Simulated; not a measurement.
Reaction: C3H4 (SMILES C=C=C) → C3H4 (SMILES C1=CC1)
Each species at its own B3LYP-D3(BJ)/def2-TZVP minimum.

Property: isomerisation energy (enthalpy at 298 K, B3LYP-D3(BJ) rigid-rotor harmonic-oscillator terms), in kJ/mol. Radicals and triplets start from unrestricted determinants; spin-orbit coupling is neglected. CBS(X,Y): correlation extrapolated as X^-3, Hartree-Fock from the larger set (Q,5: extrapolated as (X+1)exp(-9√X)). A bracket is a step between two methods taken in the basis named. The functionals are non-relativistic, so their misses hold any scalar relativity. 'core' is core correlation in cc-pwCVTZ, 'X2C' scalar relativity in cc-pVTZ-DK, both at CCSD(T).

From measured enthalpies of formation at 298 K: 22.4 kcal/mol (Active Thermochemical Tables 1.112 (ions: stationary electron), as tabulated in the package chemicals). The calculations leave out spin-orbit terms.

Problem. How far off this value is PBE/def2-TZVPD, in which direction, and which of these levels come nearer: PBE0/def2-TZVPD, CCSD(T)/CBS(cc-pVQZ,cc-pV5Z) + core + X2C?

Solution. PBE gives 94.5 kJ/mol, 0.7 kJ/mol above it. Errors of the others: PBE0/def2-TZVPD -6.1; CCSD(T)/CBS(cc-pVQZ,cc-pV5Z) + core + X2C -1.4; CCSD(T)/CBS(cc-pVQZ,cc-pV5Z) + [CCSDT(Q) - CCSD(T)]/cc-pVDZ + core + X2C -0.7 kJ/mol. Nearer than PBE: none.
